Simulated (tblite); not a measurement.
**IPEA1-xTB run of C3H4O2 (SMILES OC1=CCO1)**

Aim: the energy change on altering one bond length of C3H4O2 at IPEA1-xTB, from 2 runs. 

Program for the calculation: tblite 0.8.0.

19 further runs of the same task are left out: 19 set aside as unsound or not needed.

## (1) The system as given

The species is C3H4O2 (9 atoms), meant as a singlet with charge 0. As SMILES, `OC1=CCO1`. The shape is that of a GFN2-xTB optimisation. This is one conformer, not always the lowest.

Bond lengths: O1–C2 1.329 Å, C2–C3 1.336 Å, C3–C4 1.506 Å, C2–O5 1.381 Å, C4–O5 1.450 Å, O1–H6 0.966 Å, C3–H7 1.064 Å, C4–H8 1.089 Å, C4–H9 1.089 Å. Some angles: O1–C2–C3 139.1°, O1–C2–O5 123.1°, C3–C2–O5 97.9°, C2–C3–C4 86.9°, C3–C4–O5 87.7°, C2–O5–C4 87.5°, C2–O1–H6 108.8°, C2–C3–H7 137.8°, C4–C3–H7 135.3°, C3–C4–H8 117.2°.

## (2) Energy and forces at IPEA1-xTB

calc.py

```python
import json
import numpy as np
from tblite.interface import Calculator

symbols = ["O", "C", "C", "C", "O", "H", "H", "H", "H"]
numbers = np.array([8, 6, 6, 6, 8, 1, 1, 1, 1])
positions = np.array([
    [0.153000, 1.936560, -0.793370],
    [0.093860, 0.706430, -0.294640],
    [0.916640, -0.304110, -0.001550],
    [-0.303300, -1.055750, 0.462250],
    [-1.086890, 0.110250, 0.101930],
    [-0.739450, 2.304240, -0.821010],
    [1.958530, -0.513810, -0.057930],
    [-0.607160, -1.921830, -0.124280],
    [-0.385240, -1.261990, 1.528590],
]) / 0.529177210903

calc = Calculator("IPEA1-xTB", numbers, positions, charge=0, uhf=0)
calc.set("accuracy", 0.1)
calc.add("spin-polarization", 1.0)
result = calc.singlepoint()

print(f"total energy: {result.get('energy') * 27.211386:.8f} eV")
eps = np.atleast_2d(result.get("orbital-energies")) * 27.211386
occ = np.atleast_2d(result.get("orbital-occupations"))
filled = occ.sum(axis=0) if eps.shape[0] == 1 else occ[0]
homo = np.nonzero(filled > 0.5)[0].max()
print(f"HOMO {eps[0, homo]:.4f} eV")
if homo + 1 < eps.shape[1]:
    print(f"LUMO {eps[0, homo + 1]:.4f} eV, gap {eps[0, homo + 1] - eps[0, homo]:.4f} eV")
mu = result.get("dipole") * 2.541746
print(f"dipole: {np.linalg.norm(mu):.4f} D, components " + " ".join(f"{c:.4f}" for c in mu))
q = result.get("charges")
g = result.get("gradient")
print("atom     charge      dE/dx        dE/dy        dE/dz   (Eh/bohr)")
for i, s in enumerate(symbols):
    print(f"{s:<2}{i + 1:<3} {q[i]:9.4f} {g[i, 0]:12.7f} {g[i, 1]:12.7f} {g[i, 2]:12.7f}")
print(f"gradient norm {np.linalg.norm(g):.6f} Eh/bohr")
out = {k: np.asarray(result.get(k)).tolist() for k in ("energy", "gradient", "charges", "dipole", "orbital-energies", "orbital-occupations")}
out.update(symbols=symbols, positions=(positions * 0.529177210903).tolist())
json.dump(out, open("results.json", "w"))
```

Run with:

```
$ python calc.py
```

The program printed:

```text
------------------------------------------------------------
  cycle        total energy    energy error   density error
------------------------------------------------------------
      1     -18.62147213684  -1.8841732E+01   3.8583948E-01
      2     -18.64865346366  -2.7181327E-02   2.5430331E-01
      3     -18.63931012855   9.3433351E-03   2.0680626E-01
      4     -18.87877484834  -2.3946472E-01   2.5814106E-02
      5     -18.88577918101  -7.0043327E-03   7.7473863E-03
      6     -18.88609823695  -3.1905594E-04   1.6935100E-03
      7     -18.88614054380  -4.2306855E-05   7.2733563E-04
      8     -18.88614059329  -4.9486250E-08   5.9003300E-04
      9     -18.88614212984  -1.5365520E-06   5.0565670E-05
     10     -18.88614211033   1.9513884E-08   5.9390745E-05
     11     -18.88614213829  -2.7963484E-08   2.6118559E-06
     12     -18.88614213834  -4.4227733E-11   5.6639085E-07
------------------------------------------------------------

 total:                                   0.021 sec
total energy: -513.91810378 eV
HOMO -10.3170 eV
LUMO -6.6998 eV, gap 3.6172 eV
dipole: 0.7869 D, components -0.5419 -0.5018 0.2715
atom     charge      dE/dx        dE/dy        dE/dz   (Eh/bohr)
O 1     -0.2789    0.0053831    0.0145357   -0.0065038
C 2      0.1713   -0.0007915   -0.0160689    0.0064881
C 3     -0.0963   -0.0026712    0.0045577   -0.0014431
C 4      0.0501   -0.0040553    0.0024636   -0.0003962
O 5     -0.2603    0.0073799   -0.0041518    0.0006659
H 6      0.2525   -0.0012871   -0.0040704    0.0017926
H 7      0.0531   -0.0049872    0.0013944    0.0001080
H 8      0.0542    0.0003826    0.0002940   -0.0012757
H 9      0.0542    0.0006467    0.0010457    0.0005642
gradient norm 0.027573 Eh/bohr
```

It took 0.57 s on 1 thread of Intel Xeon at 2.50GHz (Skylake/Cascade Lake), shared host.

## (3) The distorted shape

geom.xyz

```xyz
9

O      0.182572     2.551669    -1.042753
C      0.093860     0.706430    -0.294640
C      0.916640    -0.304110    -0.001550
C     -0.303300    -1.055750     0.462250
O     -1.086890     0.110250     0.101930
H     -0.709878     2.919349    -1.070393
H      1.958530    -0.513810    -0.057930
H     -0.607160    -1.921830    -0.124280
H     -0.385240    -1.261990     1.528590
```

calc.py

```python
# IPEA1-xTB energy and gradient with ASE
import json
import numpy as np
from ase.io import read
from tblite.ase import TBLite
from ase.units import Debye

system = read("geom.xyz")
start = system.get_positions()

system.calc = TBLite(method="IPEA1-xTB", charge=0, accuracy=0.1, spin_polarization=1.0)
print(f"Potential energy: {system.get_potential_energy():.6f} eV")
print(f"Dipole: {np.linalg.norm(system.get_dipole_moment()) / Debye:.4f} D")
for a, q in zip(system, system.get_charges()):
    print(f"{a.symbol}{a.index + 1} {q:+.4f}")
print("Forces (eV/angstrom):")
for a, F in zip(system, system.get_forces()):
    print(f"{a.symbol:<2} {F[0]:11.6f} {F[1]:11.6f} {F[2]:11.6f}")
json.dump(dict(energy=system.get_potential_energy(), forces=system.get_forces().tolist(), dipole=system.get_dipole_moment().tolist(), charges=system.get_charges().tolist(),
               symbols=system.get_chemical_symbols(), start=start.tolist(), final=system.positions.tolist()), open("results.json", "w"))
```

Run with:

```
$ python calc.py
```

The program printed:

```text
------------------------------------------------------------
  cycle        total energy    energy error   density error
------------------------------------------------------------
      1     -18.26371460425  -1.8465193E+01   3.7063118E-01
      2     -18.25657980047   7.1348038E-03   2.9169520E-01
      3     -18.40181536898  -1.4523557E-01   2.1712876E-01
      4     -18.61501135242  -2.1319598E-01   8.9346734E-02
      5     -18.70744554309  -9.2434191E-02   1.8474237E-02
      6     -18.71063278273  -3.1872396E-03   5.9000851E-03
      7     -18.71088726468  -2.5448194E-04   2.4536304E-03
      8     -18.71094418890  -5.6924219E-05   7.5606531E-04
      9     -18.71094659011  -2.4012161E-06   4.7234454E-04
     10     -18.71094876689  -2.1767721E-06   7.5469755E-05
     11     -18.71094881951  -5.2620155E-08   7.7329949E-06
     12     -18.71094882022  -7.1192829E-10   7.7937075E-07
------------------------------------------------------------

 total:                                   0.019 sec
Potential energy: -509.150851 eV
Dipole: 3.6828 D
O1 -0.3673
C2 +0.1395
C3 -0.0361
C4 +0.0655
O5 -0.2316
H6 +0.2062
H7 +0.0731
H8 +0.0753
H9 +0.0753
Forces (eV/angstrom):
O     0.028897   -6.674085    2.659072
C    -0.861808    3.993549   -1.476409
C     0.511314    0.947585   -0.447715
C    -0.023022    0.712999   -0.283883
O    -0.048193    1.373369   -0.541507
H    -0.093355   -0.640425    0.268004
H     0.270267   -0.022412   -0.027037
H     0.117700    0.182975   -0.005619
H     0.098199    0.126445   -0.144906
```

Wall time 1.8 s (1 thread of Intel Xeon at 2.50GHz (Skylake/Cascade Lake), shared host); peak memory 0.091 GiB.

## (4) Outcome

Level: IPEA1-xTB.

```
                                                         quantity         value
                                        first shape: total energy  -18.88614 Eh
                                       first shape: dipole moment        0.79 D
                                         first shape: HOMO energy     -10.32 eV
                                         first shape: LUMO energy      -6.70 eV
                                       first shape: HOMO–LUMO gap       3.62 eV
                            first shape: largest force on an atom    0.892 eV/Å
                                    distorted shape: total energy  -18.71095 Eh
                                   distorted shape: dipole moment        3.68 D
                        distorted shape: largest force on an atom    7.184 eV/Å
energy change with the O1–C2 bond stretched from 1.329 to 1.993 Å      4.767 eV
```

What this shows: With the O1–C2 bond stretched from 1.329 to 1.993 Å the energy rises by 4.77 eV (460 kJ/mol). The first shape isn't relaxed at this level, so the change isn't measured from a minimum. The largest force (first shape) is 0.89 eV/Å: the shape isn't a stationary point for this species at this level. Mulliken charges (first shape) run from -0.28 on O1 to +0.25 on H6. Mulliken charges (distorted shape) run from -0.37 on O1 to +0.21 on H6.
